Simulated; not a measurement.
Spectroscopic constants of H₂, closed-shell singlet (the spin of the measured ground state).

D_e counts from the fitted minimum to each atom's lowest state at the same level, without counterpoise. The singlet is restricted.

CBS(a, b) extrapolates the correlation energy as X⁻³ and adds the Hartree–Fock energy of set b.

The values were computed with an electronic-structure code (Gaussian basis) for Hartree–Fock, density functionals and correlated methods. Values without a source in brackets are computed.

What bond energy D_e does B2PLYP/def2-TZVPP give?

108.4 kcal/mol

The program is a quantum-chemistry and plane-wave code.
